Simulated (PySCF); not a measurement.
# Telling isomers of C5H8O apart by NMR

- PBE0-D3(BJ)/def2-SVP structure
- shieldings: GIAO PBE0/pcSseg-1
- J couplings at B3LYP/pcJ-1 (spin–dipole term left out of most H,H and C,H couplings)
- program: PySCF 2.14.0 with density-fitted response routines
- isolated molecule, fast rotation and ring inversion assumed for equivalent nuclei, single conformer, relativity neglected

Referencing at the same level of theory: ¹H (σ = 31.27 ppm) and ¹³C (σ = 184.41 ppm) vs TMS. Multiplet labels drop J under 1 Hz and among equivalent protons, and merge close values. Unscaled 3J(H,H) run several per cent high. Shifts are as computed. Against solution values, carbons near 30 ppm lie about +2 ppm off and those near 130 ppm about +5 ppm. Of 1309 compounds with measured shifts, 239 miss one by over three times the rms of a fit or turn the order of signals round; such compounds aren't used in these exercises. OH and NH positions are gas-phase values without hydrogen bonding to other molecules.

(1) Tabulate the signals of `C=C/C=C\CO`, `C/C=C(/C)C=O` and their relative energies.

(2) What is the quickest way to tell C=C/C=C\CO from C/C=C(/C)C=O?

## Answers

(1) 
| SMILES | carbon types | δC | δH | E rel. (kcal/mol) |
| --- | --- | --- | --- | --- |
| C=C/C=C\CO | 3×CH 2×CH2 | 140.6, 138.8, 138.2, 127.1, 60.8 | 6.81 (m, 1H), 6.10 (ttd, 1H), 5.81 (dtq, 1H), 5.50 (ddd, 1H), 5.44 (dq, 1H), 4.32 (dd, 2H), -0.30 (br s, 1H) | 19.5 |
| C/C=C(/C)C=O | 1×C 2×CH 2×CH3 | 190.6, 151.4, 144.0, 20.6, 14.6 | 10.26 (s, 1H), 6.58 (qq, 1H), 2.21 (dq, 3H), 1.76 (quint, 3H) | 0.0 |

Energies are electronic energies at PBE0/pcSseg-1 on these geometries, without zero-point or thermal terms, each for the one conformer computed, which needn't be the lowest.

(2) Both give the same number of carbon signals, but DEPT or the intensities differ. The first has a terminal =CH2 carbon at 127.1 ppm, the second an α carbon of a C=C–C=O unit (C) at 144.0 ppm. Their most deshielded carbons lie at 140.6 and 190.6 ppm. In the proton spectra the most deshielded non-exchanging signals are 6.81 (m, 1H) and 10.26 (s, 1H).

Wall times with 14 atoms in the input: PBE0/pcSseg-1 NMR shielding (2 runs), 12 s each; B3LYP/pcJ-1 indirect spin-spin coupling (2 runs), 29 to 36 s each. They ran on one thread (processor not recorded). The times give a sense of scale, and aren't a controlled comparison.
